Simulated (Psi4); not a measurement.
**SiHCl2 (SMILES Cl[SiH]Cl) at UMP2/6-311++G(3df,3pd) (density fitting, density fitting for correlation)**

What is the energy difference between two shapes of SiHCl2 at UMP2/6-311++G(3df,3pd) (density fitting, density fitting for correlation)? 

The calculation is run with Psi4 1.11.

7 further runs of the same task are left out: 1 that didn't finish, 6 set aside as unsound or not needed.

### 1 The structure to begin with

The species is SiHCl2 (4 atoms), meant as a doublet with charge 0. As SMILES, `Cl[SiH]Cl`. The shape is that of a PBE0-D4/def2-TZVP optimisation.

Bond lengths: Cl1–Si2 2.047 Å, Si2–Cl3 2.047 Å, Si2–H4 1.488 Å. Angles: Cl1–Si2–Cl3 110.2°, Cl1–Si2–H4 108.0°, Cl3–Si2–H4 108.0°.

### 2 A single-point energy at UMP2/6-311++G(3df,3pd) (density fitting, density fitting for correlation)

The input, job.dat:

```
memory 1600 MB

molecule {
  0 2
  Cl
  Si 1 2.046955
  Cl 2 2.047 1 110.17285
  H 2 1.488357 1 107.96092 3 117.67168
  units angstrom
}

set {
  basis 6-311++G(3df,3pd)
  reference uhf
  freeze_core true
  mp2_type df
}

energy_value, wavefunction = energy('mp2', return_wfn=True)
```

Started as:

```
$ psi4 job.dat job.out -n 1
```

job.out:

```text
[...]
  Running in c1 symmetry.
[...]
  Nuclear repulsion =  179.837228305338130
[...]
  Multiplicity = 2
[...]
  Nalpha       = 25
  Nbeta        = 24
[...]
    Number of basis functions: 159
[...]
   @DF-UHF iter   1: -1208.58316775576122   -3.25184e-01   1.54290e-03 DIIS/ADIIS
[...]
   @DF-UHF iter  13: -1208.61798723380025   -1.45519e-11   6.66095e-09 DIIS
[...]
   @S^2 Observed:                7.552622078E-01
[...]
    Orbital Energies [Eh]
    ---------------------
    Alpha Occupied:
       1A   -104.845980     2A   -104.845973     3A    -68.874977
       4A    -10.573461     5A    -10.573453     6A     -8.041938
       7A     -8.041930     8A     -8.039545     9A     -8.039538
      10A     -8.039150    11A     -8.039143    12A     -6.214586
      13A     -4.326152    14A     -4.318373    15A     -4.317158
      16A     -1.132079    17A     -1.104707    18A     -0.725440
      19A     -0.567372    20A     -0.564460    21A     -0.528771
      22A     -0.489576    23A     -0.480621    24A     -0.471123
      25A     -0.362436
    Alpha Virtual:
[...]
  @DF-UHF Final Energy: -1208.61798723380025
   => Energetics <=
    Nuclear Repulsion Energy =            179.8372283053381295
    One-Electron Energy =               -2030.3474443484678886
    Two-Electron Energy =                 641.8922288093294810
    Total Energy =                      -1208.6179872338002497
  UHF NO Occupations:
  HONO-2 :   23  A 1.9996099
  HONO-1 :   24  A 1.9982776
[...]
 Multipole Moments:
 ------------------------------------------------------------------------------------
     Multipole            Electronic (a.u.)      Nuclear  (a.u.)        Total (a.u.)
 ------------------------------------------------------------------------------------
 L = 1.  Multiply by 2.5417464519 to convert [e a0] to [Debye]
 Dipole X            :         -1.1550911            1.1866157            0.0315245
 Dipole Y            :         -1.3849561            1.7891739            0.4042178
 Dipole Z            :         -0.9667868            1.2487871            0.2820003
 Magnitude           :                                                    0.4938724
[...]
```

It took 4.2 s on 1 thread of AMD EPYC 9R45 (Zen 5), shared host; peak memory 0.3 GiB.

### 3 The distorted shape at the same level

The input, cl2hsi.xyz:

```xyz
4
Cl2HSi
Cl    -1.566414     0.130325     1.080903
Si     0.194720    -0.440180     0.196468
Cl     0.239084    -0.206443    -1.917087
H      1.309359     0.348658     0.611945
```

The input, cl2hsi.py:

```python
import psi4

psi4.set_memory('1600 MB')
psi4.set_num_threads(1)
psi4.core.set_output_file('cl2hsi.out', False)

with open('cl2hsi.xyz') as f:
    atoms = ''.join(f.readlines()[2:])
m = psi4.geometry('0 2\n' + atoms + '')

psi4.set_options({
    'basis': '6-311++G(3df,3pd)',
    'reference': 'uhf',
    'freeze_core': True,
    'mp2_type': 'df',
})

e_tot = psi4.energy('mp2', molecule=m)
print(f'mp2 energy: {e_tot:.10f} Eh')
```

Started as:

```
$ python cl2hsi.py
```

cl2hsi.out:

```text
[...]
  Running in c1 symmetry.
[...]
  Nuclear repulsion =  175.579462255054892
[...]
  Multiplicity = 2
[...]
  Nalpha       = 25
  Nbeta        = 24
[...]
    Number of basis functions: 159
[...]
   @DF-UHF iter   1: -1208.57753480242150   -3.91491e-01   1.57619e-03 DIIS/ADIIS
[...]
   @DF-UHF iter  13: -1208.61413598297599   -2.13731e-11   7.27146e-09 DIIS
[...]
   @S^2 Observed:                7.550518882E-01
[...]
    Orbital Energies [Eh]
    ---------------------
    Alpha Occupied:
       1A   -104.854788     2A   -104.838849     3A    -68.878925
       4A    -10.581884     5A    -10.564977     6A     -8.050494
       7A     -8.047879     8A     -8.047520     9A     -8.033417
      10A     -8.031059    11A     -8.030741    12A     -6.218643
      13A     -4.330231    14A     -4.321951    15A     -4.321374
      16A     -1.129206    17A     -1.095897    18A     -0.732542
      19A     -0.574759    20A     -0.554738    21A     -0.523754
      22A     -0.490307    23A     -0.478248    24A     -0.469270
      25A     -0.363688
    Alpha Virtual:
[...]
  @DF-UHF Final Energy: -1208.61413598297599
   => Energetics <=
    Nuclear Repulsion Energy =            175.5794622550548922
    One-Electron Energy =               -2021.8122682316020473
    Two-Electron Energy =                 637.6186699935711886
    Total Energy =                      -1208.6141359829757675
  UHF NO Occupations:
  HONO-2 :   23  A 1.9996455
  HONO-1 :   24  A 1.9983649
[...]
 Multipole Moments:
 ------------------------------------------------------------------------------------
     Multipole            Electronic (a.u.)      Nuclear  (a.u.)        Total (a.u.)
 ------------------------------------------------------------------------------------
 L = 1.  Multiply by 2.5417464519 to convert [e a0] to [Debye]
 Dipole X            :         -1.7706517            2.0974772            0.3268256
 Dipole Y            :         -0.3620830            0.2580791           -0.1040040
 Dipole Z            :         -0.6576404            1.1396631            0.4820228
 Magnitude           :                                                    0.5915891
[...]
```

On the terminal:

```text
mp2 energy: -1209.0816709544 Eh
```

It took 4.2 s on 1 thread of AMD EPYC 9R45 (Zen 5), shared host; peak memory 0.3 GiB.

### 4 What came out

Level: UMP2/6-311++G(3df,3pd) (density fitting, density fitting for correlation), 15 core orbitals frozen.

| quantity | value |
| --- | --- |
| first shape: total energy | -1209.08572 Eh |
| first shape: HOMO energy (Hartree–Fock orbitals) (highest over α and β) | -9.86 eV |
| first shape: LUMO energy (Hartree–Fock orbitals) (lowest over α and β) | 0.44 eV |
| first shape: correlation energy (15 core orbitals frozen) | -467.7 mEh |
| first shape: ⟨S²⟩ of the reference determinant | 0.755 |
| distorted shape: total energy | -1209.08167 Eh |
| distorted shape: HOMO energy (Hartree–Fock orbitals) (highest over α and β) | -9.90 eV |
| distorted shape: LUMO energy (Hartree–Fock orbitals) (lowest over α and β) | 0.43 eV |
| distorted shape: correlation energy (15 core orbitals frozen) | -467.5 mEh |
| distorted shape: ⟨S²⟩ of the reference determinant | 0.755 |
| energy change with the atoms displaced | 0.110 eV |

**Reading.** With the atoms displaced the energy rises by 0.11 eV (10.6 kJ/mol). The first shape isn't relaxed at this level, so the change isn't measured from a minimum.
